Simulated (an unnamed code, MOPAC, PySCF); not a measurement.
Pair of molecules: H2O (SMILES O) (first 3 atoms) with CH5N (SMILES CN); geometry from B3LYP-D3(BJ)/def2-TZVP.
(charge 0, multiplicity 1):
```xyz
10

O      0.036     0.487     0.461
H     -0.301     0.527     1.380
H     -0.521    -0.152     0.008
C      0.351    -0.383     3.823
N     -0.584     0.604     3.272
H      1.335    -0.223     3.382
H      0.024    -1.383     3.536
H      0.448    -0.353     4.914
H     -0.304     1.545     3.522
H     -1.518     0.465     3.637
```

Interaction energies are E(AB) − E(A) − E(B) at the monomers' geometry in the complex; basis-set methods are counterpoise corrected. Rows marked so take none.

Cores are frozen in the correlated methods. CBS(a, b) extrapolates the correlation energy as X⁻³ and adds the Hartree–Fock energy of set b. Rows in 3-21G, 6-311+G**, 6-31G* carry no dispersion term and start afresh at each structure (6-31G* with six Cartesian d functions). The state that AM1, PM3 reach isn't checked.

Programs: unnamed code (Gaussian orbitals); MOPAC for AM1, PM3 (differences of heats of formation); PySCF for 3-21G rows, 6-311+G** rows, 6-31G* rows, the dispersion terms. Values without a source in brackets are computed.

Other levels give for the interaction energy: PBE/def2-TZVPPD -7.45; B3LYP/def2-TZVPPD -6.50; B3LYP-D3(BJ)/def2-TZVPPD -7.79; wB97M-V/def2-TZVPPD -7.29; MP2/CBS(aug-cc-pVDZ, aug-cc-pVTZ) + ΔCCSD(T)/aug-cc-pVDZ -7.18 kcal/mol.

Question: What do these common cheap choices give for the same quantity: AM1, PM3, HF/3-21G (no counterpoise), HF/6-31G*, HF/6-31G* (no counterpoise), B3LYP/3-21G (no counterpoise), B3LYP/6-311+G** (no counterpoise), M06-2X/6-31G* (no counterpoise)?

Answer: AM1 -0.13; PM3 -2.53; HF/3-21G (no counterpoise) -10.41; HF/6-31G* -5.50; HF/6-31G* (no counterpoise) -6.63; B3LYP/3-21G (no counterpoise) -12.72; B3LYP/6-311+G** (no counterpoise) -7.63; M06-2X/6-31G* (no counterpoise) -9.48 kcal/mol. They span -12.72 to -0.13 kcal/mol.

The unnamed code is a quantum-chemistry and plane-wave program.
